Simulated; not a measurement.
Molecule: C6H13O, net charge 0, doublet state. It need not be the lowest isomer of its formula. SMILES: [O]CCCCCC
Coordinates optimised at B3LYP-D3(BJ)/def2-TZVP:
```
C
H 1 1.0961
H 1 1.0962 2 106.00
C 1 1.5261 2 109.49 3 -117.97
H 4 1.0935 1 110.31 2 178.76
H 4 1.0939 5 106.68 1 -119.45
C 4 1.5247 5 108.58 6 -116.68
O 7 1.3618 4 116.20 5 55.91
H 7 1.1067 8 109.26 4 -127.58
H 7 1.1108 9 102.73 8 111.44
C 1 1.5261 2 109.15 3 117.47
H 11 1.0956 1 109.26 2 -179.82
H 11 1.0956 12 106.02 1 117.63
C 11 1.5266 12 109.29 13 117.67
H 14 1.0949 11 109.16 12 -179.89
H 14 1.0949 15 106.09 11 117.52
C 14 1.5259 15 109.57 16 118.18
H 17 1.0914 14 111.51 15 -57.94
H 17 1.0927 18 107.75 14 122.12
H 17 1.0927 18 107.75 19 115.76
```
Charge 0, spin multiplicity 2.


Wanted: enthalpy of formation at 298 K (from the atomisation energy, B3LYP-D3(BJ)/def2-TZVP harmonic zero-point and thermal terms from the program, and the atoms' enthalpies of formation in the G2/97 table; no spin-orbit terms, and no core term in the frozen-core levels), in eV. Valence correlation only, unless marked. Open shells are spin-unrestricted. Spin-orbit coupling is left out. Non-relativistic. The coupled-cluster limit lacks core correlation, which all-electron functionals hold. CBS(X,Y): correlation extrapolated as X^-3; Hartree-Fock from the larger set. [CCSD(T)-MP2]/basis is that difference in the basis named.

| level | program | enthalpy of formation at 298 K (eV) | minus last row |
|---|---|---|---|
| HF/cc-pVQZ | unnamed code | 19.02 | 19.95 |
| SVWN5/def2-TZVPD | unnamed code | -12.32 | -11.39 |
| BLYP/def2-TZVPD | unnamed code | 0.15 | 1.08 |
| revPBE-D3(BJ)/def2-TZVPD | unnamed code + dftd3 | -0.67 | 0.26 |
| revPBE/def2-TZVPD | unnamed code | 0.40 | 1.33 |
| r2SCAN-D4/def2-TZVPD | unnamed code + dftd4 | -1.27 | -0.34 |
| B97M-V/def2-TZVPD | unnamed code | -1.03 | -0.10 |
| PBE0/def2-QZVPP | unnamed code | -1.40 | -0.47 |
| HSE06/def2-TZVPD | unnamed code | -1.39 | -0.46 |
| CAM-B3LYP-D3(BJ)/def2-TZVPD | unnamed code + dftd3 | -1.41 | -0.48 |
| LC-wPBE-D3(BJ)/def2-TZVPD | unnamed code + dftd3 | -1.39 | -0.46 |
| LC-wPBE-D4/def2-TZVPD | unnamed code + dftd4 | -1.42 | -0.49 |
| B2GP-PLYP-D4/def2-TZVPD | unnamed code + dftd4 | 0.07 | 1.00 |
| B2PLYP-D4/def2-TZVPD | unnamed code + dftd4 | -0.18 | 0.75 |
| MP2/6-31G | unnamed code | 9.86 | 10.79 |
| SCS-MP2/6-31G* | unnamed code | 5.70 | 6.63 |
| CCSD/STO-3G | unnamed code | -4.06 | -3.13 |
| CCSD(T)/STO-3G | unnamed code | -4.14 | -3.21 |
| CCSD(T)/6-31G | unnamed code | 9.67 | 10.60 |
| RI-MP2/CBS(cc-pVTZ,cc-pVQZ)+[CCSD(T)-MP2]/cc-pVDZ | unnamed code | -0.98 | -0.05 |
| RI-MP2/CBS(cc-pVTZ,cc-pVQZ)+[CCSD(T)-MP2]/cc-pVTZ | unnamed code | -0.93 | 0.00 |
